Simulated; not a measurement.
Input file:

```yaml
crystal:
  periodic: [false, false, false]
  atoms:
    - {symbol: F, position_ang: [-0.015433, -0.009008, -1.494860]}
    - {symbol: B, position_ang: [-0.016266, -0.025151, -0.224913]}
    - {symbol: Ge, position_ang: [0.031698, 0.034159, 1.719773]}
basis:
  gaussian: {orbitals: def2-SVPD}
magnetization: {spin_polarized: false}
hamiltonian: {pseudopotentials: {relativity: none}}
correlation: {method: mp2, electrons: outside_noble_gas}
scf: {lower_state_search: off}
```

```sh
$ dft run in.yaml --threads 1 --pin off --events-out ev --progress --plain --max-ram 2393MiB
```

Log:

```
these checks for a lower state are left out or cut short: stability, starts, cluster_reference, orbital_swaps, neighbouring_geometries, increment
786 factors; integrals over basis functions are off by at most 5.3e-4 eV
mean field evaluation 1: about -59838.5085 eV, gradient 2.2e1 eV
mean field evaluation 2: about -59838.5708 eV, gradient 2.2e1 eV
mean field evaluation 4: about -59839.7293 eV, gradient 2.2e0 eV
mean field evaluation 8: about -59839.7712 eV, gradient 2.8e-1 eV
mean field -59839.77246419 eV, -2199.0710772044 hartree, gradient 6.6e-6 eV, S^2 0.000000; 0 other end points of the search recorded, 0 dependent functions left out
16 core orbitals not correlated, not the lowest: weight in the atoms' cores, before any rotation towards them, 1.000 or more for the frozen orbitals, at most 0.000 for the correlated occupied ones
reference -59839.77246419 eV, -2199.0710772044 hartree; 7, 7 occupied and 58, 58 virtual orbitals, 786 factors
second order -9.00537987 eV of doubles, -0.00000000 eV of singles
Total energy: -59848.77784405 eV, -2199.4020188104 hartree
Checks for a lower state left out: stability, starts, cluster_reference, orbital_swaps, neighbouring_geometries, increment
```

Ran on 1 thread of Arm Neoverse V1, shared host: 0.69 s wall, 0.12 GiB peak host memory.
